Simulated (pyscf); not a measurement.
This saddle point was located with ωB97X-D3(BJ)/def2-SVP in PySCF.

```xyz
10

N     -2.2123    -0.8336     0.3866
Ga    -1.0396     0.5703     0.3358
H     -3.1595    -0.6808     0.7178
H     -2.2221    -1.5262    -0.3554
H     -0.9199     1.3564    -1.4184
H     -1.0479     1.7494     1.3504
N      0.7043     0.0498    -0.4285
H     -0.0498     0.8560    -1.2694
H      1.5664     0.4023    -0.0146
H      0.8421    -0.9213    -0.7070
```
Charge 0, spin multiplicity 1.

Surface: singlet, charge 0. Lowest wavenumbers (cm⁻¹): 1406i, 155, 234, 276, 388.

**Question.** Name the species on either side of this saddle.

**Answer.** H₂N–GaH₂ + NH₃ ⇌ H₂N–GaH–NH₂ + H₂, a four-centre exchange read from left to right: Ga–H, H–N broken and Ga–N, H–H formed. At ωB97M-D3(BJ)/def2-TZVP it lies +22.6 kcal/mol from the left side and +25.2 kcal/mol from the right (each side as separated species at their lowest minima found). On the reactant side the descent ends in an adduct with a Ga–N contact, 19.6 kcal/mol under the separated species and 40.4 kcal/mol under the saddle at ωB97X-D3(BJ)/def2-TZVP. What is counted as formed (Ga–N) is already present as a longer contact in the reactant adduct; forming that adduct is a step of its own. At the saddle there is also a short Ga–H contact that neither side keeps. The same reactants also have an easier identity exchange, in which NH₃ takes the place of the amide group and passes it a hydrogen; this gives back NH₃ + H₂N–GaH₂, with no net change, and its highest point is the separated species themselves (0.0 kcal/mol at ωB97M-D3(BJ)/def2-TZVP, against +22.6 kcal/mol here). This is the saddle that the search found; another between the same sides may lie lower. Elements up to Kr have no core potential and no relativistic terms here.
